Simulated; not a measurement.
Input (B3LYP-D3(BJ)/def2-TZVP):

Input:
```yaml
crystal:
  periodic: [false, false, false]
  atoms:
    - {symbol: C, position_ang: [0.06624788, -0.27034716, 1.36801046]}
    - {symbol: N, position_ang: [-0.01516970, 0.64543593, 0.11409624]}
    - {symbol: C, position_ang: [0.00632778, -0.16809131, -1.07002448]}
    - {symbol: H, position_ang: [0.05240074, 0.50573893, 2.20877575]}
    - {symbol: H, position_ang: [-1.00014608, -0.68719785, 1.42042121]}
    - {symbol: H, position_ang: [0.85337913, 1.18883978, 0.13765982]}
    - {symbol: H, position_ang: [0.84553945, -0.89872822, -1.12693051]}
    - {symbol: H, position_ang: [0.04598250, 0.45744642, -1.97944484]}
    - {symbol: H, position_ang: [-0.91981685, -0.75173409, -1.10106974]}
basis:
  gaussian:
    orbitals: def2-TZVP
hamiltonian:
  xc: b3lyp
  dispersion: d3bj
total_charge: -1
relax: {f_tol: 0.002, max_steps: 150}
```

End of the output:

```
the calculation of the forces begins
reference -3660.99793068 eV, -134.5391924391 hartree; 13, 13 occupied and 116, 116 virtual orbitals, 779 factors
relax step  23: F+E_penalty+E_count = -3661.20505625 eV  Δ(F+E_penalty+E_count) = +1.027e-3 eV  max|allowed force component| = 1.832e-1 eV/Å  Δτ_max = 0.0274 Å  (30 SCF iters, rejected (line search))
these checks for a lower state are left out or cut short: starts, cluster_reference, orbital_swaps, neighbouring_geometries, increment
integrals: 0.03 GiB planned
779 factors; their error is unknown
mean field: 0.41 GiB planned
mean field -3660.99895124 eV, -134.5392299438 hartree, gradient 1.2e-5 eV, S^2 0.000000; 0 other end points of the search recorded, 0 dependent functions left out
the calculation of the forces begins
reference -3660.99918487 eV, -134.5392385298 hartree; 13, 13 occupied and 116, 116 virtual orbitals, 779 factors
relax step  24: F+E_penalty+E_count = -3661.20648340 eV  Δ(F+E_penalty+E_count) = -4.005e-4 eV  max|allowed force component| = 6.508e-3 eV/Å  Δτ_max = 0.0133 Å  (32 SCF iters, accepted)
these checks for a lower state are left out or cut short: starts, cluster_reference, orbital_swaps, neighbouring_geometries, increment
integrals: 0.03 GiB planned
779 factors; their error is unknown
mean field: 0.41 GiB planned
mean field -3660.99893763 eV, -134.5392294435 hartree, gradient 1.2e-5 eV, S^2 0.000000; 0 other end points of the search recorded, 0 dependent functions left out
the calculation of the forces begins
reference -3660.99917122 eV, -134.5392380278 hartree; 13, 13 occupied and 116, 116 virtual orbitals, 779 factors
relax step  25: F+E_penalty+E_count = -3661.20651487 eV  Δ(F+E_penalty+E_count) = -3.147e-5 eV  max|allowed force component| = 3.139e-3 eV/Å  Δτ_max = 0.0081 Å  (32 SCF iters, accepted)
these checks for a lower state are left out or cut short: starts, cluster_reference, orbital_swaps, neighbouring_geometries, increment
integrals: 0.03 GiB planned
779 factors; their error is unknown
mean field: 0.41 GiB planned
mean field evaluation 192: about -3660.9989 eV, gradient 1.2e-5 eV
mean field -3660.99893203 eV, -134.5392292378 hartree, gradient 1.2e-5 eV, S^2 0.000000; 0 other end points of the search recorded, 0 dependent functions left out
the calculation of the forces begins
reference -3660.99916559 eV, -134.5392378212 hartree; 13, 13 occupied and 116, 116 virtual orbitals, 779 factors
relax step  26: F+E_penalty+E_count = -3661.20651697 eV  Δ(F+E_penalty+E_count) = -2.098e-6 eV  max|allowed force component| = 1.365e-3 eV/Å  Δτ_max = 0.0007 Å  (32 SCF iters, accepted)
integrals: 0.03 GiB planned
779 factors; their error is unknown
mean field: 0.41 GiB planned
mean field -3660.99893203 eV, -134.5392292378 hartree, gradient 1.2e-5 eV, S^2 0.000000; 1 other end points of the search recorded, 0 dependent functions left out
the calculation of the forces begins
reference -3660.99916559 eV, -134.5392378212 hartree; 13, 13 occupied and 116, 116 virtual orbitals, 779 factors
Total energy: -3661.20675053 eV, -134.5468664270 hartree
Atom 0 at    -0.380343    -0.310250     1.285749 Å, force    -0.000450    -0.001010     0.000260 eV/Å
Atom 1 at    -0.323772     0.539880     0.080653 Å, force     0.000278     0.001365    -0.000704 eV/Å
Atom 2 at     0.109457    -0.187728    -1.089964 Å, force    -0.000007    -0.000147    -0.000318 eV/Å
Atom 3 at     0.624946    -0.375238     1.765154 Å, force     0.000336     0.000143     0.000363 eV/Å
Atom 4 at    -1.042938     0.177461     2.021754 Å, force    -0.000025     0.000255     0.000262 eV/Å
Atom 5 at     0.287361     1.363316     0.157509 Å, force    -0.000250    -0.000177     0.000446 eV/Å
Atom 6 at     1.098073    -0.686480    -0.987485 Å, force     0.000329    -0.000060    -0.000254 eV/Å
Atom 7 at     0.171727     0.487362    -1.964091 Å, force    -0.000054    -0.000176     0.000014 eV/Å
Atom 8 at    -0.609766    -0.986960    -1.297786 Å, force    -0.000157    -0.000193    -0.000070 eV/Å
Dipole moment:     0.394013     0.459584    -0.693712 e Å
```

It need not be the lowest isomer of its formula. Whether it binds its extra electron was not tested at this geometry.
